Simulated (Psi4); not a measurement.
# C2H2Cl2F2 (1,1-dichloro-2,2-difluoroethane) at TPSSh/def2-SVP

Aim: the vertical singlet–triplet gap of C2H2Cl2F2 (1,1-dichloro-2,2-difluoroethane) at TPSSh/def2-SVP, from 2 runs. 

Program for the calculation: Psi4 1.11.

## 1. The structure to begin with

C2H2Cl2F2: 8 atoms, total charge 0, spin state singlet. SMILES: `FC(F)C(Cl)Cl`. The shape is that of a PBE0-D4/def2-TZVP optimisation. This is one conformer, not always the lowest.

Bond lengths: F1–C2 1.348 Å, C2–F3 1.348 Å, C2–C4 1.524 Å, C4–Cl5 1.761 Å, C4–Cl6 1.761 Å, C2–H7 1.094 Å, C4–H8 1.089 Å. Some angles: F1–C2–F3 107.5°, F1–C2–C4 109.1°, F3–C2–C4 109.1°, C2–C4–Cl5 109.4°, C2–C4–Cl6 109.4°, Cl5–C4–Cl6 111.6°, F1–C2–H7 109.5°, F3–C2–H7 109.5°, C4–C2–H7 112.2°, C2–C4–H8 109.8°.

## 2. The energy at TPSSh/def2-SVP

c2h2cl2f2.py reads:

```python
import psi4

psi4.set_memory(2200000000)
psi4.set_num_threads(1)
psi4.set_output_file('output.dat', False)

geom = psi4.geometry("""
0 1
F
C 1 1.348355
F 2 1.348334 1 107.46106
C 2 1.524247 3 109.09087 1 -118.14883
Cl 4 1.760745 2 109.43277 3 -60.14409
Cl 4 1.760681 2 109.44081 3 177.22102
H 2 1.093825 3 109.45946 1 118.784
H 4 1.088528 2 109.75199 7 179.9716
symmetry c1
""")

options = {'basis': 'def2-SVP', 'reference': 'rks', 'puream': True, 'e_convergence': 1e-09, 'd_convergence': 1e-08, 'scf_type': 'pk', 'dft_radial_points': 99, 'dft_spherical_points': 590}
psi4.set_options(options)

energy_value = psi4.energy('tpssh', molecule=geom)
print(f'tpssh energy: {energy_value:.10f} Eh')
for k, v in sorted(psi4.core.scalar_variables().items()):
    print(f'{k:45s} {v:18.10f}')
```

Launch:

```bash
$ python c2h2cl2f2.py
```

output.dat:

```text
[...]
  Running in c1 symmetry.
[...]
  Nuclear repulsion =  380.494922075887530
[...]
  Multiplicity = 1
[...]
  Nalpha       = 33
  Nbeta        = 33
[...]
    Number of basis functions: 102
[...]
   @RKS iter   1: -1196.94190937118105    4.55738e-03   4.12536e-03 ADIIS/DIIS
[...]
   @RKS iter  11: -1197.01807288935197   -2.27374e-13   3.18536e-09 DIIS
[...]
    Orbital Energies [Eh]
    ---------------------
    Doubly Occupied:
       1A   -101.372864     2A   -101.372823     3A    -24.630844
       4A    -24.630777     5A    -10.308121     6A    -10.257906
       7A     -9.400649     8A     -9.400624     9A     -7.156929
      10A     -7.156911    11A     -7.145402    12A     -7.145387
      13A     -7.145138    14A     -7.145130    15A     -1.233382
      16A     -1.169860    17A     -0.907358    18A     -0.818942
      19A     -0.722143    20A     -0.630224    21A     -0.558281
      22A     -0.542821    23A     -0.523258    24A     -0.468111
      25A     -0.451624    26A     -0.409902    27A     -0.409428
      28A     -0.390243    29A     -0.360727    30A     -0.326811
      31A     -0.323601    32A     -0.302263    33A     -0.301592
[...]
  @RKS Final Energy: -1197.01807288935197
   => Energetics <=
    Nuclear Repulsion Energy =            380.4949220758875299
    One-Electron Energy =               -2409.9381162512090668
    Two-Electron Energy =                 912.8823706759607148
    DFT Exchange-Correlation Energy =     -80.4572493899911478
    Empirical Dispersion Energy =           0.0000000000000000
    VV10 Nonlocal Energy =                  0.0000000000000000
    Total Energy =                      -1197.0180728893517426
[...]
 Multipole Moments:
 ------------------------------------------------------------------------------------
     Multipole            Electronic (a.u.)      Nuclear  (a.u.)        Total (a.u.)
 ------------------------------------------------------------------------------------
 L = 1.  Multiply by 2.5417464519 to convert [e a0] to [Debye]
 Dipole X            :         -0.2138303            0.2437290            0.0298987
 Dipole Y            :         -0.2611969            0.3267352            0.0655383
 Dipole Z            :         -0.1923979            0.2405938            0.0481959
 Magnitude           :                                                    0.0866720
[...]
```

Standard output:

```text
tpssh energy: -1197.0180728894 Eh
CURRENT ENERGY                                  -1197.0180728894
CURRENT REFERENCE ENERGY                        -1197.0180728894
DD SOLVATION ENERGY                                 0.0000000000
DFT FUNCTIONAL TOTAL ENERGY                     -1197.0180728894
DFT TOTAL ENERGY                                -1197.0180728894
DFT VV10 ENERGY                                     0.0000000000
DFT XC ENERGY                                     -80.4572493900
GRID ELECTRONS ALPHA                               33.0000003141
GRID ELECTRONS BETA                                33.0000003141
GRID ELECTRONS TOTAL                               66.0000006282
NUCLEAR REPULSION ENERGY                          380.4949220759
ONE-ELECTRON ENERGY                             -2409.9381162512
PCM POLARIZATION ENERGY                             0.0000000000
PE ENERGY                                           0.0000000000
SCF ITERATION ENERGY                            -1197.0180728894
SCF ITERATIONS                                     11.0000000000
SCF TOTAL ENERGY                                -1197.0180728894
TWO-ELECTRON ENERGY                               912.8823706760
XC GRID RADIAL POINTS                              99.0000000000
XC GRID SPHERICAL POINTS                          590.0000000000
XC GRID TOTAL POINTS                           434276.0000000000
```

Wall time 64 s (1 thread of Intel Xeon Platinum 8259CL at 2.50GHz (Skylake/Cascade Lake), shared host); peak memory 1.1 GiB.

## 3. The triplet

c2h2cl2f2.inp reads:

```
memory 2.2 GB

molecule {
  0 3
  F
  C 1 R2
  F 2 R3 1 A3
  C 2 R4 3 A4 1 D4
  Cl 4 R5 2 A5 3 D5
  Cl 4 R6 2 A6 3 D6
  H 2 R7 3 A7 1 D7
  H 4 R8 2 A8 7 D8

  R2 = 1.348355
  R3 = 1.348334
  A3 = 107.46106
  R4 = 1.524247
  A4 = 109.09087
  D4 = -118.14883
  R5 = 1.760745
  A5 = 109.43277
  D5 = -60.14409
  R6 = 1.760681
  A6 = 109.44081
  D6 = 177.22102
  R7 = 1.093825
  A7 = 109.45946
  D7 = 118.784
  R8 = 1.088528
  A8 = 109.75199
  D8 = 179.9716
  units angstrom
  symmetry c1
}

set globals {
  basis def2-SVP
  reference uks
  puream true
  e_convergence 1e-09
  d_convergence 1e-08
  scf_type pk
  dft_radial_points 99
  dft_spherical_points 590
  maxiter 100
}

result, w = energy('tpssh', return_wfn=True)
oeprop(w, 'MAYER_INDICES', 'QUADRUPOLE', 'MULLIKEN_CHARGES')
```

Launch:

```bash
$ psi4 -i c2h2cl2f2.inp -o c2h2cl2f2.out -n 1
```

c2h2cl2f2.out, shortened:

```text
[...]
  Running in c1 symmetry.
[...]
  Nuclear repulsion =  380.494922075887530
[...]
  Multiplicity = 3
[...]
  Nalpha       = 34
  Nbeta        = 32
[...]
    Number of basis functions: 102
[...]
   @UKS iter   1: -1196.62245612585139    3.24011e-01   5.38484e-03 ADIIS/DIIS
[...]
   @UKS iter  27: -1196.76796207742996   -7.50333e-12   5.87448e-09 DIIS
[...]
   @S^2 Observed:                2.004490185E+00
[...]
  @UKS Final Energy: -1196.76796207742996
   => Energetics <=
    Nuclear Repulsion Energy =            380.4949220758875299
    One-Electron Energy =               -2409.7038264080165391
    Two-Electron Energy =                 912.9280509016608676
    DFT Exchange-Correlation Energy =     -80.4871086469620138
    Empirical Dispersion Energy =           0.0000000000000000
    VV10 Nonlocal Energy =                  0.0000000000000000
    Total Energy =                      -1196.7679620774301839
[...]
 Multipole Moments:
 ------------------------------------------------------------------------------------
     Multipole            Electronic (a.u.)      Nuclear  (a.u.)        Total (a.u.)
 ------------------------------------------------------------------------------------
 L = 1.  Multiply by 2.5417464519 to convert [e a0] to [Debye]
 Dipole X            :         -0.1439760            0.2437290            0.0997530
 Dipole Y            :         -0.0281281            0.3267352            0.2986071
 Dipole Z            :         -0.0211887            0.2405938            0.2194051
 Magnitude           :                                                    0.3837388
 L = 2.  Multiply by 1.3450342976 to convert [e a0^2] to [Debye ang]
 Quadrupole XX       :       -142.1679770          108.8866709          -33.2813061
 Quadrupole XY       :       -129.5002249          128.4404476           -1.0597772
[...]
  Mulliken Charges: (a.u.)
   Center  Symbol    Alpha    Beta     Spin     Total
       1     F     4.61222  4.60355  0.00867 -0.21577
       2     C     2.75274  2.75485 -0.00211  0.49241
       3     F     4.61221  4.60355  0.00866 -0.21576
       4     C     3.36345  2.83992  0.52353 -0.20337
       5    CL     8.85204  8.12436  0.72768  0.02360
       6    CL     8.85141  8.12516  0.72625  0.02343
       7     H     0.50618  0.48856  0.01762  0.00527
       8     H     0.44976  0.46006 -0.01029  0.09018
   Total alpha = 34.00000, Total beta = 32.00000, Total charge =  0.00000
[...]
```

It took 3.6 min on 1 thread of Intel Xeon Platinum 8259CL at 2.50GHz (Skylake/Cascade Lake), shared host; peak memory 1.1 GiB.

## 4. What came out

Level: TPSSh/def2-SVP.

| quantity | value |
| --- | --- |
| singlet: total energy | -1197.01807 Eh |
| singlet: dipole moment | 0.22 D |
| singlet: HOMO energy | -8.21 eV |
| singlet: LUMO energy | -0.27 eV |
| singlet: HOMO–LUMO gap | 7.94 eV |
| triplet: total energy | -1196.76796 Eh |
| triplet: dipole moment | 0.98 D |
| triplet: HOMO energy (highest over α and β) | -1.56 eV |
| triplet: ⟨S²⟩ | 2.004 |
| vertical energy of the triplet above the singlet | 6.806 eV |

At this shape the triplet lies 6.81 eV (657 kJ/mol) above the singlet.
